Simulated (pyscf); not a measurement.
Elementary routes open to H₃C–Al [singlet] + H₂C=CH₂ in the gas phase (singlet surface):
A. H₃C–CH₂–CH₂–Al [singlet] (C–H broken; C–C, C–H formed)
B. H₃C–CH₂–CH₂–Al [singlet] (Al–C broken; Al–C, C–C formed)

Structures and frequencies: ωB97X-D3(BJ)/def2-SVP in PySCF. MP2 and CC: frozen core, UHF for open shells. ΔMP2 is the change of the MP2 total energy from the triple- to the quadruple-zeta basis.

Rank the routes by free-energy barrier at 600 K, lowest first, for CCSD(T)/def2-TZVPP + ΔMP2(QZVPP) energies (ideal gas, 1 atm, RRHO with modes under 100 cm⁻¹ raised to 100, one conformer, R ln 2 for chiral ones without a mode under 150 cm⁻¹).

B (175.4 kJ/mol), A (386.7 kJ/mol)

Route B is the fastest of these, ahead of the next by 211.3 kJ/mol. Both routes give the same product (ΔG = +14.2 kJ/mol), so they differ only in their barriers. At 1200 K B is still the fastest. B: On the reactant side the descent ends in a complex, 24.5 kJ/mol under the separated species and 97.4 kJ/mol under the saddle at ωB97X-D3(BJ)/def2-TZVP. On the product side the descent ends in a point that may be a rotor saddle (no frequency run), 9.9 kJ/mol over the lowest minimum found and 166.8 kJ/mol under the saddle at ωB97X-D3(BJ)/def2-TZVP. Only these routes are compared; each barrier is that of the saddle found, and lower ones may exist. One closed-shell reference is unstable to symmetry breaking; treat the single-reference values with care. The CCSD(T) − MP2 part came from the unnamed code, without density fitting, on the same reference.
